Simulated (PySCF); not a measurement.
Species: C5H8O.
Bonds: C1–C2 (double), C2–C3 (double), C3–C4, C4–O5, O5–C6. Hydrogens: H7, H8 on C1; H9 on C3; H10, H11 on C4; H12, H13, H14 on C6.

Torsions of this conformer, `[CH2:1]=[C:2]=[CH:3][CH2:4][O:5][CH3:6]`: C2–C3–C4–O5 121°, C3–C4–O5–C6 -70°.

The closed-shell ground state was solved at several levels (PySCF, density fitting, gas phase, non-relativistic). The structure is a single GFN2-xTB conformer in the gas phase; no vibrational or solvent corrections.

```tsv
level	basis functions	total energy (Eh)	HOMO (eV)	LUMO (eV)	gap (eV)	dipole (D)
PBE0/def2-SVPD	187	-269.9811	-7.41	0.17	7.58	1.31
PBE0/pcSseg-1	142	-270.1321	-7.32	0.26	7.58	1.32
```

(1) Estimate the row for B3LYP/pcJ-1, a basis of 242 functions; the other rows only guide the guess.

(2) How far do the dipole and the HOMO energy spread over the levels?

Results:

(1) Total energy -270.5067 Eh, HOMO -7.07 eV, LUMO 0.04 eV, gap 7.11 eV, dipole 1.29 D.

(2) The dipole runs from 1.29 to 1.32 D (mean 1.31 D) and the HOMO from -7.41 to -7.07 eV.

Wall times with 14 atoms in the input: PBE0/pcSseg-1 NMR shielding, 10 s; TDDFT PBE0/def2-SVPD, 20 s; B3LYP/pcJ-1 indirect spin-spin coupling, 28 s. They ran on one thread (processor not recorded). This isn't a like-for-like benchmark.
